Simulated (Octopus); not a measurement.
# CH2NSi (SMILES N#C[SiH2]), step by step, part 3 of 4

Octopus 16.4. The steps go on from the part before.

### Step 4. Energy and forces at UPBEsol (scalar, in the pseudopotentials, pseudodojo_pbesol potentials, box margin 4.99998 angstrom, extra states 0, grid spacing 0.170025 angstrom, mix field default) (run 6)

Input file geometry.xyz:

```xyz
5

N      1.031820    -1.204480     1.580540
C      0.555920    -0.610480     0.712140
Si    -0.101980     0.282520    -0.743660
H     -1.465380    -0.208280    -1.045460
H     -0.020380     1.740720    -0.503560
```

Launch:

```bash
$ OMP_NUM_THREADS=1 octopus > gs.log
```

What it wrote:

```text
Version                : 16.4
************************** Calculation Mode **************************
Input: [CalculationMode = gs]
Input: [SpinComponents = polarized]
******************************* Space ********************************
Octopus will run in 3 dimension(s).
Octopus will treat the system as periodic in 0 dimension(s).
Input: [AllElectronType = no]
Input: [PseudopotentialSet = pseudodojo_pbesol]
Reading Coordinates from geometry.xyz
****************************** Species *******************************
  Species 'N'
    type             : pseudopotential
    file format      : UPF2
    valence charge   : 5.0
    atomic number    :   7
    form on file     : kleinman-bylander
    lmax             : 1
    llocal           : -1
    projectors per l : 2
    total projectors : 4
    application form : kleinman-bylander
    orbitals         :  4
    bound orbitals   :  4
  Species 'C'
    type             : pseudopotential
    file format      : UPF2
    valence charge   : 4.0
    atomic number    :   6
    form on file     : kleinman-bylander
    lmax             : 1
    llocal           : -1
    projectors per l : 2
    total projectors : 4
    application form : kleinman-bylander
    orbitals         :  4
    bound orbitals   :  4
  Species 'Si'
    type             : pseudopotential
    file format      : UPF2
    valence charge   : 4.0
    atomic number    :  14
    form on file     : kleinman-bylander
    lmax             : 2
    llocal           : -1
    projectors per l : 2
    total projectors : 6
    application form : kleinman-bylander
    orbitals         :  4
    bound orbitals   :  4
  Species 'H'
    type             : pseudopotential
    file format      : UPF2
    valence charge   : 1.0
    atomic number    :   1
    form on file     : kleinman-bylander
    lmax             : 1
    llocal           : -1
    projectors per l : 2
    total projectors : 4
    application form : kleinman-bylander
    orbitals         :  1
    bound orbitals   :  1
***************************** Symmetries *****************************
Symmetry elements :
Symmetry group    : C1
Input: [CurvMethod = curv_affine]
Input: [DerivativesStencil = stencil_star]
Input: [SmearingFunction = semiconducting]
Input: [SymmetrizeDensity = no]
******************************* States *******************************
Total electronic charge  =       15.000
Number of states         =        8
States block-size        =        4
************************** Parallelization ***************************
Info: Octopus will run in *serial*
******************************** Grid ********************************
Simulation Box:
  Type = minimum
  Radius  [A] =   5.000
Main mesh:
  Spacing [A] = ( 0.170, 0.170, 0.170)    volume/point [A^3] =      0.00492
  # inner mesh =     193765
  # total mesh =     256218
  Grid Cutoff [eV] =  1300.765254    Grid Cutoff [Ry] =    95.604491
Input: [StatesPack = yes]
Input: [StatesOrthogonalization = cholesky_serial]
Info: the XCFunctional has been selected to match the pseudopotentials
      used in the calculation.
**************************** Theory Level ****************************
Input: [TheoryLevel = kohn_sham]
Exchange-correlation:
  Exchange
    Perdew, Burke & Ernzerhof SOL (GGA)
  Correlation
    Perdew, Burke & Ernzerhof SOL (GGA)
****************************** Hartree *******************************
Input: [DressedOrbitals = no]
The chosen Poisson solver is 'interpolating scaling functions'
Input: [FilterPotentials = filter_TS]
Info: Pseudopotential for N
  Radii for localized parts:
    local part     =  1.2 A
    non-local part =  1.1 A
    orbitals       =  4.2 A
Info: Pseudopotential for C
  Radii for localized parts:
    local part     =  1.1 A
    non-local part =  1.0 A
    orbitals       =  4.8 A
Info: Pseudopotential for Si
  Radii for localized parts:
    local part     =  1.2 A
    non-local part =  1.4 A
    orbitals       =  5.8 A
Info: Pseudopotential for H
  Radii for localized parts:
    local part     =  1.0 A
    non-local part =  0.8 A
    orbitals       =  4.6 A
Input: [RelativisticCorrection = non_relativistic]
Input: [DFTULevel = dft_u_none]
Input: [MagneticConstrain = 0]
****************** Approximate memory requirements *******************
Mesh
  global  :       2.0 MiB
  local   :       7.8 MiB
  total   :       9.8 MiB
States
  real    :      31.3 MiB (par_kpoints + par_states + par_domains)
  complex :      62.6 MiB (par_kpoints + par_states + par_domains)
Info: Generating external potential
      done.
Input: [InteractionTiming = timing_exact]
Info: Octopus initialization completed.
Info: Starting calculation mode.
Info: Allocating ground state wave-functions
      Block       1 contains       4 states:       1 -       4
      Block       2 contains       4 states:       5 -       8
Info: Ground-state allocation done.
Info: Could not find 'restart/gs' directory for restart.
Info: No restart information will be read.
** Warning:
**   Unable to read wavefunctions.
**   Starting from scratch!
**************************** Eigensolver *****************************
Input: [Eigensolver = cg]
Input: [Preconditioner = pre_filter]
Input: [PreconditionerFilterFactor = 0.5000]
Input: [SubspaceDiagonalization = standard]
Input: [MixField = potential] (what to mix during SCF cycles)
Input: [MixingScheme = broyden]
Info: Mixing uses    4 steps and restarts after   20 steps.
Input: [LCAOStart = lcao_states]
Input: [LCAOScaleFactor = 1.000]
Input: [LCAOMaximumOrbitalRadius = 10.58 A]
Info: Double-precision storage for    14 extra orbitals will be allocated.
Input: [GuessMagnetDensity = ferromagnetic]
Info: Unnormalized total charge =     15.041559
Info: Renormalized total charge =     15.000000
Total Magnetic Moment:
 mz =   9.013013
Local Magnetic Moments (sphere radius [A] =   0.577):
 Ion                    mz
   1         N       1.208212
   2         C       0.615741
   3        Si       0.088759
   4         H       0.392906
   5         H       0.393188
Info: Setting up Hamiltonian.
Info: Performing initial LCAO calculation with     14 orbitals.
Info: Getting Hamiltonian matrix elements.
Eigenvalues [eV]
 #st  Spin   Eigenvalue      Occupation
   1   up   -29.168844       1.000000
   1   dn   -24.632346       1.000000
   2   up   -18.010419       1.000000
   2   dn   -15.109251       1.000000
   3   up   -14.972146       1.000000
   3   dn   -10.800656       1.000000
   4   up   -13.891252       1.000000
   4   dn   -10.146236       1.000000
   5   up   -13.885092       1.000000
   5   dn   -10.129736       1.000000
   6   up   -13.277023       1.000000
   6   dn    -9.468702       1.000000
   7   up   -11.576907       1.000000
   7   dn    -7.367124       1.000000
   8   up    -7.216443       1.000000
   8   dn    -4.636272       0.000000
Info: Ground-state restart information will be written to 'restart/gs'.
Info: SCF using real wavefunctions.
Info: Starting SCF iteration.
*********************** SCF CYCLE ITER #    1 ************************
 etot  = -6.77256581E+02 abs_ev   =  1.04E+01 rel_ev   =  4.72E-02
 ediff =        2.49E+01 abs_dens =  8.26E+00 rel_dens =  5.51E-01
Converged eigenvectors: 0
#  State  Spin  Eigenvalue [eV]  Occupation    Error
      1    up      -30.584550    1.000000   ( 8.9E-02)
      1    dn      -25.763999    1.000000   ( 8.9E-02)
      2    up      -18.516330    1.000000   ( 7.2E-02)
      3    up      -15.548401    1.000000   ( 7.9E-02)
      2    dn      -15.513890    1.000000   ( 6.4E-02)
      4    up      -14.746599    1.000000   ( 9.1E-02)
      5    up      -14.734590    1.000000   ( 1.1E-01)
      6    up      -14.084045    1.000000   ( 7.1E-02)
      7    up      -12.461512    1.000000   ( 7.1E-02)
      3    dn      -11.210765    1.000000   ( 5.1E-02)
      4    dn      -10.689593    1.000000   ( 7.1E-02)
      5    dn      -10.657162    1.000000   ( 7.0E-02)
      6    dn      -10.106828    1.000000   ( 7.8E-02)
      7    dn       -7.978816    1.000000   ( 6.5E-02)
      8    up       -7.443696    1.000000   ( 3.9E-02)
      8    dn       -4.810761    0.000000   ( 3.5E-02)
                                                              ^
Total Magnetic Moment:
 mz =   1.000000
Local Magnetic Moments (sphere radius [A] =   0.577):
 Ion                    mz
   1         N       0.243112
   2         C       0.013652
   3        Si       0.005498
   4         H       0.088592
   5         H       0.089488
*********************** SCF CYCLE ITER #    2 ************************
 etot  = -6.21407857E+02 abs_ev   =  2.77E+01 rel_ev   =  1.44E-01
 ediff =        2.05E+00 abs_dens =  1.53E+00 rel_dens =  1.02E-01
Converged eigenvectors: 0
#  State  Spin  Eigenvalue [eV]  Occupation    Error
      1    dn      -25.242599    1.000000   ( 1.5E-02)
      1    up      -23.417683    1.000000   ( 2.4E-02)
      2    dn      -16.825620    1.000000   ( 2.5E-02)
      2    up      -15.806174    1.000000   ( 2.8E-02)
      3    dn      -13.066227    1.000000   ( 4.6E-02)
      3    up      -11.705947    1.000000   ( 1.2E-01)
      4    dn      -11.681949    1.000000   ( 7.8E-02)
      5    dn      -10.515644    1.000000   ( 1.4E-02)
      6    dn      -10.434811    1.000000   ( 7.9E-02)
      7    dn      -10.332999    1.000000   ( 2.9E-02)
      4    up      -10.133831    1.000000   ( 8.4E-02)
      5    up       -9.422356    1.000000   ( 3.1E-02)
      6    up       -8.736744    1.000000   ( 4.0E-02)
      7    up       -8.733040    1.000000   ( 5.6E-02)
      8    up       -6.259924    1.000000   ( 5.1E-02)
      8    dn       -5.864170    0.000000   ( 1.7E-02)
                                                                    ^
Total Magnetic Moment:
 mz =   1.000000
Local Magnetic Moments (sphere radius [A] =   0.577):
 Ion                    mz
   1         N       0.055198
   2         C      -0.019892
   3        Si       0.034145
   4         H       0.003848
   5         H       0.004446
[eigenvalue tables of the cycles between left out]
*********************** SCF CYCLE ITER #    3 ************************
 etot  = -6.03611425E+02 abs_ev   =  7.74E+00 rel_ev   =  4.20E-02
 ediff =        6.54E-01 abs_dens =  4.01E-01 rel_dens =  2.67E-02
*********************** SCF CYCLE ITER #    4 ************************
 etot  = -5.91098420E+02 abs_ev   =  6.40E+00 rel_ev   =  3.59E-02
 ediff =        4.60E-01 abs_dens =  3.17E-01 rel_dens =  2.11E-02
*********************** SCF CYCLE ITER #    5 ************************
 etot  = -5.85988912E+02 abs_ev   =  2.82E+00 rel_ev   =  1.61E-02
 ediff =        1.88E-01 abs_dens =  1.80E-01 rel_dens =  1.20E-02
*********************** SCF CYCLE ITER #    6 ************************
 etot  = -5.86228306E+02 abs_ev   =  4.38E-02 rel_ev   =  2.50E-04
 ediff =        8.80E-03 abs_dens =  5.07E-02 rel_dens =  3.38E-03
*********************** SCF CYCLE ITER #    7 ************************
 etot  = -5.87582668E+02 abs_ev   =  7.68E-01 rel_ev   =  4.36E-03
 ediff =        4.98E-02 abs_dens =  3.20E-02 rel_dens =  2.13E-03
*********************** SCF CYCLE ITER #    8 ************************
 etot  = -5.88145159E+02 abs_ev   =  3.87E-01 rel_ev   =  2.19E-03
 ediff =        2.07E-02 abs_dens =  1.87E-02 rel_dens =  1.25E-03
*********************** SCF CYCLE ITER #    9 ************************
 etot  = -5.88107007E+02 abs_ev   =  2.80E-02 rel_ev   =  1.59E-04
 ediff =        1.40E-03 abs_dens =  8.01E-03 rel_dens =  5.34E-04
*********************** SCF CYCLE ITER #   10 ************************
 etot  = -5.88111613E+02 abs_ev   =  1.23E-03 rel_ev   =  7.00E-06
 ediff =        1.69E-04 abs_dens =  2.23E-03 rel_dens =  1.48E-04
*********************** SCF CYCLE ITER #   11 ************************
 etot  = -5.88138552E+02 abs_ev   =  7.06E-03 rel_ev   =  4.00E-05
 ediff =        9.90E-04 abs_dens =  1.97E-03 rel_dens =  1.31E-04
*********************** SCF CYCLE ITER #   12 ************************
 etot  = -5.88154025E+02 abs_ev   =  7.79E-03 rel_ev   =  4.41E-05
 ediff =        5.69E-04 abs_dens =  6.47E-04 rel_dens =  4.31E-05
*********************** SCF CYCLE ITER #   13 ************************
 etot  = -5.88146368E+02 abs_ev   =  1.80E-03 rel_ev   =  1.02E-05
 ediff =        2.81E-04 abs_dens =  4.85E-04 rel_dens =  3.23E-05
*********************** SCF CYCLE ITER #   14 ************************
 etot  = -5.88145624E+02 abs_ev   =  3.14E-04 rel_ev   =  1.78E-06
 ediff =        2.73E-05 abs_dens =  2.76E-04 rel_dens =  1.84E-05
*********************** SCF CYCLE ITER #   15 ************************
 etot  = -5.88146780E+02 abs_ev   =  3.96E-04 rel_ev   =  2.24E-06
 ediff =        4.25E-05 abs_dens =  4.27E-05 rel_dens =  2.84E-06
*********************** SCF CYCLE ITER #   16 ************************
 etot  = -5.88147184E+02 abs_ev   =  2.92E-05 rel_ev   =  1.65E-07
 ediff =        1.49E-05 abs_dens =  2.80E-05 rel_dens =  1.87E-06
*********************** SCF CYCLE ITER #   17 ************************
 etot  = -5.88147148E+02 abs_ev   =  1.10E-04 rel_ev   =  6.22E-07
 ediff =        1.34E-06 abs_dens =  2.07E-05 rel_dens =  1.38E-06
*********************** SCF CYCLE ITER #   18 ************************
 etot  = -5.88147098E+02 abs_ev   =  5.76E-05 rel_ev   =  3.26E-07
 ediff =        1.81E-06 abs_dens =  6.34E-06 rel_dens =  4.23E-07
Converged eigenvectors: 0
#  State  Spin  Eigenvalue [eV]  Occupation    Error
      1    up      -22.820889    1.000000   ( 1.4E-06)
      1    dn      -22.719199    1.000000   ( 1.0E-06)
      2    up      -15.268023    1.000000   ( 1.4E-07)
      2    dn      -14.899927    1.000000   ( 1.0E-07)
      3    up      -11.289962    1.000000   ( 2.6E-07)
      3    dn      -11.079059    1.000000   ( 2.0E-07)
      4    up       -9.914553    1.000000   ( 2.3E-07)
      4    dn       -9.760744    1.000000   ( 1.8E-07)
      5    up       -9.191228    1.000000   ( 2.2E-07)
      5    dn       -8.960579    1.000000   ( 2.1E-07)
      6    up       -8.667956    1.000000   ( 1.1E-06)
      7    up       -8.666681    1.000000   ( 1.4E-06)
      6    dn       -8.594983    1.000000   ( 1.0E-06)
      7    dn       -8.566492    1.000000   ( 9.0E-07)
      8    up       -6.100185    1.000000   ( 4.5E-07)
      8    dn       -4.434129    0.000000   ( 1.3E-07)
                                                               ^
Total Magnetic Moment:
 mz =   1.000000
Local Magnetic Moments (sphere radius [A] =   0.577):
 Ion                    mz
   1         N       0.051080
   2         C      -0.008917
   3        Si       0.033278
   4         H       0.007563
   5         H       0.007923
*********************** SCF CYCLE ITER #   19 ************************
 etot  = -5.88147030E+02 abs_ev   =  3.87E-05 rel_ev   =  2.19E-07
 ediff =        2.52E-06 abs_dens =  3.08E-06 rel_dens =  2.05E-07
Converged eigenvectors: 0
#  State  Spin  Eigenvalue [eV]  Occupation    Error
      1    up      -22.820885    1.000000   ( 2.4E-07)
      1    dn      -22.719194    1.000000   ( 7.7E-07)
      2    up      -15.268021    1.000000   ( 8.9E-08)
      2    dn      -14.899925    1.000000   ( 9.0E-08)
      3    up      -11.289960    1.000000   ( 2.0E-07)
      3    dn      -11.079057    1.000000   ( 1.5E-07)
      4    up       -9.914553    1.000000   ( 9.4E-08)
      4    dn       -9.760742    1.000000   ( 9.4E-08)
      5    up       -9.191226    1.000000   ( 1.2E-07)
      5    dn       -8.960577    1.000000   ( 1.5E-07)
      6    up       -8.667955    1.000000   ( 5.3E-07)
      7    up       -8.666676    1.000000   ( 7.3E-07)
      6    dn       -8.594981    1.000000   ( 4.3E-07)
      7    dn       -8.566486    1.000000   ( 7.2E-07)
      8    up       -6.100183    1.000000   ( 2.9E-07)
      8    dn       -4.434127    0.000000   ( 9.5E-08)
                                                               ^
Total Magnetic Moment:
 mz =   1.000000
Local Magnetic Moments (sphere radius [A] =   0.577):
 Ion                    mz
   1         N       0.051080
   2         C      -0.008917
   3        Si       0.033278
   4         H       0.007563
   5         H       0.007923
Info: SCF converged in   19 iterations
** Warning:
**   Some of the states are not fully converged!
Info: Number of matrix-vector products:       4863
Octopus emitted 2 warnings.
```

Run time: 54 s. Hardware: 1 thread of Arm Neoverse V1, shared host; peak memory 0.24 GiB.

(Continued in part 4 of 4.)
